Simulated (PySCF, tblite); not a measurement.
# C₁₀H₁₀O₂: Lewis adducts

What do calculations give for the Lewis adducts of C₁₀H₁₀O₂ (`COc1cccc2c1CCC2=O`)?

Computed with tblite 0.8.0 and PySCF 2.14.0 and routines of our own; the level stands in each step. Atoms count from 0.

## Step 1: The system as given

22 atoms, charge 0, multiplicity 1; geometry from: start built from the parent or by distance geometry.

## Step 2: Geometry optimisation with GFN2-xTB

Job settings and geometry (Å):

```
{"job": {"kind": "relax", "xc": "GFN2-xTB", "basis": "xTB"}, "charge": 0, "multiplicity": 1}
C      3.097600    -1.389700     0.099000
O      1.693800    -1.210400     0.000300
C      0.999900    -0.058300     0.062000
C      1.536200     1.221400     0.166200
C      0.714200     2.314700     0.222800
C     -0.660500     2.180000     0.100700
C     -1.204400     0.947800    -0.028200
C     -0.396200    -0.163000    -0.038600
C     -1.239900    -1.407400    -0.190000
C     -2.686600    -0.952700    -0.265800
C     -2.625300     0.529900    -0.148700
O     -3.610200     1.342000    -0.135700
H      3.650800    -1.022700    -0.728200
H      3.277400    -2.493900     0.176000
H      3.406300    -0.972100     1.091400
H      2.618000     1.310400     0.288200
H      1.198400     3.292500     0.316400
H     -1.265500     3.052100     0.128200
H     -1.107800    -1.971600     0.752400
H     -0.988100    -1.957800    -1.100700
H     -3.309700    -1.400200     0.507900
H     -3.119100    -1.152200    -1.277300
```

Started as:

```bash
OMP_NUM_THREADS=1 python redox_run.py task.json out
```

This one command runs all jobs of the session in turn.

The program printed:

```text
step      E/eV     max force
  0    -942.09085    4.683
  1    -942.30732    5.244
  2    -942.47287    0.981
  3    -942.51966    0.528
  4    -942.58579    0.493
  5    -942.59975    0.277
  6    -942.61010    0.233
  7    -942.61966    0.238
  8    -942.62810    0.222
  9    -942.63371    0.163
 10    -942.63818    0.157
 11    -942.64237    0.179
 12    -942.64637    0.182
 13    -942.64990    0.122
 14    -942.65320    0.115
 15    -942.65624    0.149
 16    -942.65874    0.134
 17    -942.66071    0.090
 18    -942.66235    0.084
 19    -942.66369    0.095
 20    -942.66472    0.067
 21    -942.66564    0.061
 22    -942.66669    0.075
 23    -942.66788    0.108
 24    -942.66887    0.093
 25    -942.66953    0.055
 26    -942.67004    0.051
 27    -942.67058    0.061
 28    -942.67116    0.069
 29    -942.67171    0.058
 30    -942.67225    0.056
 31    -942.67282    0.066
 32    -942.67332    0.072
 33    -942.67363    0.050
 34    -942.67380    0.024
 35    -942.67392    0.026
 36    -942.67402    0.028
 37    -942.67409    0.020
 38    -942.67413    0.012
 39    -942.67416    0.012
 40    -942.67418    0.011
 41    -942.67419    0.011
 42    -942.67421    0.009
```

Step by step: (not every step is listed)

| step | energy from step 0 (eV) | largest force (eV/Å) |
| --- | --- | --- |
| 0 | 0.0000 | 4.6826 |
| 1 | -0.2165 | 5.2444 |
| 2 | -0.3820 | 0.9806 |
| 3 | -0.4288 | 0.5277 |
| 4 | -0.4949 | 0.4926 |
| 5 | -0.5089 | 0.2767 |
| 6 | -0.5192 | 0.2327 |
| 7 | -0.5288 | 0.2380 |
| 8 | -0.5372 | 0.2220 |
| 10 | -0.5473 | 0.1572 |
| 12 | -0.5555 | 0.1819 |
| 14 | -0.5623 | 0.1148 |
| 16 | -0.5679 | 0.1343 |
| 18 | -0.5715 | 0.0839 |
| 20 | -0.5739 | 0.0666 |
| 22 | -0.5758 | 0.0752 |
| 24 | -0.5780 | 0.0935 |
| 26 | -0.5792 | 0.0511 |
| 28 | -0.5803 | 0.0688 |
| 30 | -0.5814 | 0.0560 |
| 32 | -0.5825 | 0.0721 |
| 34 | -0.5829 | 0.0238 |
| 36 | -0.5832 | 0.0283 |
| 37 | -0.5832 | 0.0202 |
| 38 | -0.5833 | 0.0124 |
| 39 | -0.5833 | 0.0117 |
| 40 | -0.5833 | 0.0114 |
| 41 | -0.5833 | 0.0107 |
| 42 | -0.5834 | 0.0087 |

Close pairs (by a distance rule), those that changed most:

| bond | before (Å) | after (Å) | change (Å) |
| --- | --- | --- | --- |
| C10–O11 | 1.277 | 1.207 | -0.070 |
| C5–C6 | 1.353 | 1.390 | +0.037 |
| C9–C10 | 1.488 | 1.523 | +0.034 |
| C0–H12 | 1.061 | 1.095 | +0.034 |
| C0–H13 | 1.121 | 1.089 | -0.033 |
| C9–H21 | 1.118 | 1.091 | -0.027 |
| C0–H14 | 1.120 | 1.095 | -0.025 |
| C3–C4 | 1.369 | 1.390 | +0.021 |

The next job starts from the end point, and lists it.

## Step 3: Vibrational analysis with GFN2-xTB

Job settings and geometry (Å):

```
{"job": {"kind": "ir", "xc": "GFN2-xTB", "basis": "xTB"}, "charge": 0, "multiplicity": 1}
C      3.050480    -1.303114     0.151177
O      1.648524    -1.330418     0.033365
C      0.971573    -0.148729     0.057234
C      1.551040     1.111936     0.175052
C      0.769068     2.261256     0.202444
C     -0.606410     2.193177     0.111733
C     -1.185663     0.936051    -0.016118
C     -0.417307    -0.221316    -0.044332
C     -1.259790    -1.450214    -0.185716
C     -2.693854    -0.917999    -0.285297
C     -2.611555     0.595492    -0.140572
O     -3.549205     1.355518    -0.134977
H      3.513881    -0.780938    -0.691949
H      3.366304    -2.344964     0.146111
H      3.366526    -0.834958     1.088788
H      2.622439     1.214991     0.247247
H      1.258157     3.219302     0.296597
H     -1.225106     3.075814     0.135785
H     -1.123100    -2.104913     0.677078
H     -0.964304    -2.018177    -1.069550
H     -3.347228    -1.318357     0.490095
H     -3.155292    -1.150670    -1.245895
```

The program printed:

```text
mode    cm-1     km/mol
  1      65.2      3.05
  2      73.6      3.46
  3     128.2      8.52
  4     167.3      0.52
  5     172.6      1.47
  6     228.6      0.05
  7     270.7      0.50
  8     298.5      4.71
  9     357.6      1.11
 10     420.7      2.04
 11     466.4      1.52
 12     496.6      0.91
 13     532.1      8.23
 14     586.0      3.32
 15     594.6      6.78
 16     626.3      7.89
 17     655.3      2.94
 18     696.9     14.07
 19     791.5     38.40
 20     817.6     12.27
 21     825.0      5.72
 22     879.1      0.24
 23     916.3     11.89
 24     918.4      0.28
 25     968.5      1.30
 26    1033.9     91.40
 27    1059.4      1.06
 28    1090.0     34.74
 29    1099.6     15.38
 30    1100.3      4.42
 31    1122.4      1.83
 32    1154.0     24.38
 33    1166.9      0.19
 34    1177.0     23.52
 35    1203.6     31.31
 36    1242.3     55.77
 37    1247.7      0.61
 38    1272.1    161.40
 39    1286.9    114.77
 40    1351.9      6.30
 41    1402.3      1.33
 42    1426.0     15.76
 43    1438.3      6.27
 44    1465.6     44.11
 45    1471.6      5.94
 46    1475.2    115.48
 47    1484.7      4.81
 48    1584.6     24.19
 49    1593.2     48.19
 50    1763.9    497.94
 51    2934.3     38.41
 52    2947.4     33.48
 53    2964.2      8.99
 54    2988.7     18.20
 55    2991.1     20.04
 56    3006.1     14.74
 57    3029.9     14.38
 58    3085.4     16.94
 59    3104.3     31.97
 60    3111.1     18.38
ZPE 453.561  H(298)-E 483.706  G(298)-E 360.013 kJ/mol  S 414.87 J/(mol K)
```

The strongest bands and the atoms that carry them (share of the mass-weighted mode):

| cm⁻¹ | km/mol | atoms |
| --- | --- | --- |
| 1034 | 91.4 | C10 33 %, C9 19 % |
| 1242 | 55.8 | H16 32 %, C6 13 %, H15 12 %, C10 10 % |
| 1272 | 161.4 | C2 16 %, H19 13 %, H18 12 %, C6 10 % |
| 1287 | 114.8 | C8 15 %, C2 14 %, H15 12 % |
| 1466 | 44.1 | H19 37 %, H18 37 % |
| 1475 | 115.5 | C2 17 %, C3 12 %, C7 11 % |
| 1593 | 48.2 | C6 29 %, C7 20 %, C3 19 %, C4 15 % |
| 1764 | 497.9 | C10 63 %, O11 36 % |

## Step 4: Relaxing the molecule at PBE0-D3(BJ)/ma-def2-SVP

The job, as its differences from that of step 3:

```diff
@@ -1,2 +1,2 @@
-{"job": {"kind": "ir", "xc": "GFN2-xTB", "basis": "xTB"}, "charge": 0, "multiplicity": 1}
+{"job": {"xc": "PBE0", "basis": "ma-def2-SVP", "d3": "d3bj", "grid": 1, "kind": "geom"}, "charge": 0, "multiplicity": 1}
 C      3.050480    -1.303114     0.151177
```

The program printed:

```text
step   0  E = -536.56640615  max force = 0.010051
step   1  E = -536.56802796  max force = 0.001996
step   2  E = -536.56805780  max force = 0.000187
step   3  E = -536.56805901  max force = 0.000990
step   4  E = -536.56805832  max force = 0.000939
step   5  E = -536.56806390  max force = 0.000227
optimisation converged
```

Wall time 2.9 min (1 thread of Intel Xeon 6975P-C, shared host); peak memory 1.4 GiB.

Step by step:

| step | energy from step 0 (eV) | largest force component (eV/Å) |
| --- | --- | --- |
| 0 | 0.0000 | 0.5168 |
| 1 | -0.0441 | 0.1026 |
| 2 | -0.0449 | 0.0096 |
| 3 | -0.0450 | 0.0509 |
| 4 | -0.0450 | 0.0483 |
| 5 | -0.0451 | 0.0117 |

Close pairs (by a distance rule), those that changed most:

| bond | before (Å) | after (Å) | change (Å) |
| --- | --- | --- | --- |
| C3–C4 | 1.390 | 1.405 | +0.014 |
| C5–H17 | 1.078 | 1.092 | +0.013 |
| C4–H16 | 1.080 | 1.092 | +0.013 |
| O1–C2 | 1.362 | 1.349 | -0.013 |
| C3–H15 | 1.079 | 1.091 | +0.012 |
| C6–C10 | 1.471 | 1.482 | +0.011 |
| C9–H20 | 1.090 | 1.101 | +0.011 |
| C8–H19 | 1.091 | 1.102 | +0.010 |

The end geometry:

```
C     2.98368   -1.44126    0.10259
O     1.58491   -1.39432    0.01076
C     0.96744   -0.19506    0.05097
C     1.61776    1.03648    0.17752
C     0.88634    2.23530    0.20928
C    -0.49814    2.23304    0.11662
C    -1.13340    0.99390   -0.00880
C    -0.43136   -0.20697   -0.04231
C    -1.33542   -1.39964   -0.18016
C    -2.74728   -0.79961   -0.23917
C    -2.58434    0.71328   -0.12470
O    -3.47890    1.52552   -0.12941
H     3.46327   -0.89384   -0.72719
H     3.26558   -2.49940    0.04242
H     3.34141   -1.02742    1.06128
H     2.70474    1.08074    0.25330
H     1.42909    3.17820    0.30861
H    -1.08564    3.15269    0.13874
H    -1.20165   -2.08906    0.66878
H    -1.08123   -1.98057   -1.08105
H    -3.40304   -1.14527    0.57469
H    -3.27683   -1.02437   -1.17788
```

| at the end point | value |
| --- | --- |
| point group (found at 0.08 Å tolerance) | Cs |
| rotational constants (GHz, main isotopes) | 1.807, 0.723, 0.522 |
| dipole moment (D) | 4.99 |

## Step 5: Optimising the geometry with GFN2-xTB

This step treats HO−, `[OH-]`.

Job settings and geometry (Å):

```
{"job": {"kind": "relax", "xc": "GFN2-xTB", "basis": "xTB"}, "charge": -1, "multiplicity": 1}
O      0.506400    -0.006100    -0.005300
H     -0.500900     0.008700    -0.023000
```

The program printed:

```text
step      E/eV     max force
  0    -127.37934    1.033
  1    -127.39472    0.033
  2    -127.39473    0.004
```

Hardware: 1 thread of Intel Xeon 6975P-C, shared host.

Step by step:

| step | energy from step 0 (eV) | largest force (eV/Å) |
| --- | --- | --- |
| 0 | 0.0000 | 1.0333 |
| 1 | -0.0154 | 0.0330 |
| 2 | -0.0154 | 0.0040 |

The bond:

| bond | before (Å) | after (Å) | change (Å) |
| --- | --- | --- | --- |
| O0–H1 | 1.008 | 0.979 | -0.029 |

The final coordinates are the input of the step that follows.

## Step 6: Harmonic vibrations with GFN2-xTB

Job settings and geometry (Å):

```
{"job": {"kind": "ir", "xc": "GFN2-xTB", "basis": "xTB"}, "charge": -1, "multiplicity": 1}
O      0.492069    -0.005908    -0.005534
H     -0.486556     0.008444    -0.022764
```

The program printed:

```text
mode    cm-1     km/mol
  1    3396.9    247.99
ZPE 20.318  H(298)-E 28.995  G(298)-E -22.457 kJ/mol  S 172.57 J/(mol K)
```

Hardware: 1 thread of Intel Xeon 6975P-C, shared host.

Which atoms move in the most intense modes:

| cm⁻¹ | km/mol | atoms |
| --- | --- | --- |
| 3397 | 248.0 | H1 94 % |

## Step 7: Relaxing the molecule at PBE0-D3(BJ)/ma-def2-SVP

This step treats HO−, `[OH-]`.

Job settings and geometry (Å):

```
{"job": {"xc": "PBE0", "basis": "ma-def2-SVP", "d3": "d3bj", "grid": 1, "kind": "geom"}, "charge": -1, "multiplicity": 1}
O      0.492069    -0.005908    -0.005534
H     -0.486556     0.008444    -0.022764
```

The program printed:

```text
step   0  E = -75.65555322  max force = 0.013210
step   1  E = -75.65573539  max force = 0.001255
step   2  E = -75.65573891  max force = 0.000104
optimisation converged
```

Wall time 0.21 s (1 thread of Intel Xeon 6975P-C, shared host).

Relaxation path:

| step | energy from step 0 (eV) | largest force component (eV/Å) |
| --- | --- | --- |
| 0 | 0.0000 | 0.6793 |
| 1 | -0.0050 | 0.0645 |
| 2 | -0.0051 | 0.0053 |

The bond:

| bond | before (Å) | after (Å) | change (Å) |
| --- | --- | --- | --- |
| O0–H1 | 0.979 | 0.965 | -0.014 |

Final coordinates:

```
O    -0.0802   -0.3013    0.3525
H     0.0857    0.3038   -0.3808
```

| at the end point | value |
| --- | --- |
| point group (found at 0.08 Å tolerance) | Cinfv |
| rotational constants (GHz, main isotopes) | 572.4, 572.4 |

## Step 8: Single point (C10H10O2): wB97X-D3(BJ)/ma-def2-SVP

Geometry: PBE0-D3(BJ)/ma-def2-SVP.

Job settings and geometry (Å):

```
{"job": {"kind": "sp", "xc": "wB97X", "basis": "ma-def2-SVP", "d3": "d3bj", "grid": 2}, "charge": 0, "multiplicity": 1}
C      2.983685    -1.441264     0.102589
O      1.584911    -1.394322     0.010761
C      0.967435    -0.195057     0.050975
C      1.617763     1.036482     0.177515
C      0.886343     2.235300     0.209276
C     -0.498138     2.233043     0.116624
C     -1.133402     0.993899    -0.008799
C     -0.431361    -0.206973    -0.042305
C     -1.335422    -1.399644    -0.180156
C     -2.747276    -0.799605    -0.239167
C     -2.584337     0.713283    -0.124702
O     -3.478895     1.525517    -0.129406
H      3.463267    -0.893844    -0.727193
H      3.265584    -2.499405     0.042424
H      3.341414    -1.027421     1.061276
H      2.704742     1.080738     0.253304
H      1.429088     3.178200     0.308614
H     -1.085639     3.152691     0.138738
H     -1.201645    -2.089057     0.668783
H     -1.081232    -1.980573    -1.081050
H     -3.403036    -1.145270     0.574694
H     -3.276831    -1.024367    -1.177876
```

The program printed:

```text
coarse grid: 19232 points
cycle   1  E = -537.1097698619  dE =  2.866e+00  |g| = 9.067e-01  |ddm| = 1.491e+01
cycle   2  E = -537.0098420407  dE =  9.993e-02  |g| = 1.249e+00  |ddm| = 1.745e+01
cycle   3  E = -537.2945027598  dE = -2.847e-01  |g| = 1.035e-01  |ddm| = 1.388e+01
cycle   4  E = -537.2965657843  dE = -2.063e-03  |g| = 6.450e-02  |ddm| = 9.706e-01
cycle   5  E = -537.2974701944  dE = -9.044e-04  |g| = 1.357e-02  |ddm| = 6.016e-01
cycle   6  E = -537.2975269526  dE = -5.676e-05  |g| = 5.413e-03  |ddm| = 1.248e-01
cycle   7  E = -537.2975386670  dE = -1.171e-05  |g| = 1.819e-03  |ddm| = 6.776e-02
cycle   8  E = -537.2975407434  dE = -2.076e-06  |g| = 7.259e-04  |ddm| = 3.932e-02
final grid: 188216 points
cycle   9  E = -537.3810918977  dE = -3.363e-05  |g| = 7.705e-03  |ddm| = 8.076e-01
cycle  10  E = -537.3810863855  dE =  5.512e-06  |g| = 9.781e-03  |ddm| = 8.953e-02
cycle  11  E = -537.3811033574  dE = -1.697e-05  |g| = 6.527e-04  |ddm| = 6.372e-02
cycle  12  E = -537.3811034306  dE = -7.318e-08  |g| = 3.498e-04  |ddm| = 4.816e-03
cycle  13  E = -537.3811034586  dE = -2.800e-08  |g| = 8.924e-05  |ddm| = 3.994e-03
cycle  14  E = -537.3811034609  dE = -2.346e-09  |g| = 2.273e-05  |ddm| = 7.257e-04
converged SCF energy = -537.3811034609
```

It took 27 s on 1 thread of Intel Xeon 6975P-C, shared host; peak memory 1.3 GiB.

## Step 9: Optimising the geometry with GFN2-xTB

This step treats C10H11O2−, `COc1cccc2c1CC[C@@H]2[O-]`.

Job settings and geometry (Å):

```
{"job": {"kind": "relax", "xc": "GFN2-xTB", "basis": "xTB"}, "charge": -1, "multiplicity": 1}
C      2.999900    -1.447400     0.097300
O      1.574200    -1.385700    -0.012300
C      0.984900    -0.202700     0.054200
C      1.615300     1.051100     0.156900
C      0.883100     2.231500     0.220600
C     -0.509100     2.231300     0.107800
C     -1.133000     0.999700    -0.019800
C     -0.419900    -0.198000    -0.037300
C     -1.326400    -1.406500    -0.181400
C     -2.756600    -0.802300    -0.233900
C     -2.591300     0.709300    -0.131600
O     -3.487300     1.518800    -0.129500
H      3.452100    -0.891500    -0.710600
H      3.273000    -2.501300     0.033500
H      3.333900    -1.010500     1.061800
H      2.698400     1.082600     0.274300
H      1.430300     3.184400     0.311600
H     -1.089200     3.141300     0.135200
H     -1.203700    -2.083200     0.677200
H     -1.071900    -1.977700    -1.072200
H     -3.410600    -1.132700     0.579800
H     -3.279800    -1.019500    -1.178600
H     -2.528400     0.613800     0.992800
```

The program printed:

```text
step      E/eV     max force
  0    -959.26126    8.324
  1    -960.03840    4.903
  2    -960.40514    2.821
  3    -960.78042    1.542
  4    -960.86222    1.129
  5    -960.95165    0.700
  6    -960.99685    0.535
  7    -961.02803    0.469
  8    -961.05839    0.527
  9    -961.08476    0.476
 10    -961.10773    0.345
 11    -961.12127    0.301
 12    -961.12832    0.196
 13    -961.13500    0.179
 14    -961.13851    0.163
 15    -961.14148    0.119
 16    -961.14351    0.090
 17    -961.14543    0.113
 18    -961.14786    0.133
 19    -961.15086    0.157
 20    -961.15395    0.151
 21    -961.15688    0.130
 22    -961.15971    0.127
 23    -961.16218    0.126
 24    -961.16412    0.121
 25    -961.16580    0.101
 26    -961.16769    0.125
 27    -961.16992    0.151
 28    -961.17200    0.105
 29    -961.17357    0.092
 30    -961.17491    0.078
 31    -961.17649    0.126
 32    -961.17824    0.123
 33    -961.17988    0.096
 34    -961.18135    0.085
 35    -961.18280    0.101
 36    -961.18433    0.121
 37    -961.18588    0.097
 38    -961.18730    0.109
 39    -961.18863    0.088
 40    -961.18993    0.108
 41    -961.19112    0.082
 42    -961.19211    0.070
 43    -961.19301    0.076
 44    -961.19400    0.103
 45    -961.19506    0.094
 46    -961.19611    0.060
 47    -961.19692    0.053
 48    -961.19768    0.082
 49    -961.19849    0.091
 50    -961.19933    0.073
 51    -961.20015    0.079
 52    -961.20106    0.080
 53    -961.20216    0.107
 54    -961.20345    0.110
 55    -961.20462    0.062
 56    -961.20551    0.058
 57    -961.20614    0.065
 58    -961.20672    0.059
 59    -961.20712    0.041
 60    -961.20739    0.032
 61    -961.20758    0.034
 62    -961.20778    0.039
 63    -961.20804    0.036
 64    -961.20830    0.034
 65    -961.20853    0.028
 66    -961.20874    0.032
 67    -961.20897    0.035
 68    -961.20924    0.038
 69    -961.20950    0.031
 70    -961.20970    0.030
 71    -961.20988    0.033
 72    -961.21007    0.027
 73    -961.21026    0.028
 74    -961.21044    0.032
 75    -961.21061    0.024
 76    -961.21079    0.029
 77    -961.21099    0.029
 78    -961.21120    0.030
 79    -961.21141    0.029
 80    -961.21159    0.025
 81    -961.21173    0.025
 82    -961.21184    0.020
 83    -961.21192    0.020
 84    -961.21197    0.013
 85    -961.21201    0.012
 86    -961.21204    0.012
 87    -961.21206    0.010
 88    -961.21208    0.010
```

Along the way: (not every step is listed)

| step | energy from step 0 (eV) | largest force (eV/Å) |
| --- | --- | --- |
| 0 | 0.0000 | 8.3243 |
| 1 | -0.7771 | 4.9034 |
| 2 | -1.1439 | 2.8212 |
| 3 | -1.5192 | 1.5422 |
| 4 | -1.6010 | 1.1285 |
| 5 | -1.6904 | 0.6999 |
| 6 | -1.7356 | 0.5355 |
| 7 | -1.7668 | 0.4690 |
| 8 | -1.7971 | 0.5270 |
| 15 | -1.8802 | 0.1189 |
| 22 | -1.8985 | 0.1273 |
| 29 | -1.9123 | 0.0924 |
| 36 | -1.9231 | 0.1208 |
| 43 | -1.9317 | 0.0764 |
| 50 | -1.9381 | 0.0733 |
| 57 | -1.9449 | 0.0654 |
| 64 | -1.9470 | 0.0335 |
| 71 | -1.9486 | 0.0326 |
| 78 | -1.9499 | 0.0301 |
| 83 | -1.9507 | 0.0201 |
| 84 | -1.9507 | 0.0130 |
| 85 | -1.9507 | 0.0121 |
| 86 | -1.9508 | 0.0118 |
| 87 | -1.9508 | 0.0100 |
| 88 | -1.9508 | 0.0100 |

Distances of close pairs at the start and the end, largest changes first:

| bond | before (Å) | after (Å) | change (Å) |
| --- | --- | --- | --- |
| C10–O11 | 1.208 | 1.291 | +0.084 |
| C9–C10 | 1.524 | 1.597 | +0.073 |
| O1–C2 | 1.323 | 1.392 | +0.068 |
| C6–C10 | 1.491 | 1.551 | +0.060 |
| C0–O1 | 1.431 | 1.396 | -0.035 |
| C10–H22 | 1.130 | 1.165 | +0.034 |
| C8–C9 | 1.553 | 1.528 | -0.026 |
| C2–C7 | 1.408 | 1.387 | -0.020 |

The next job starts from the end point, and lists it.

[end of part 1 of 3]
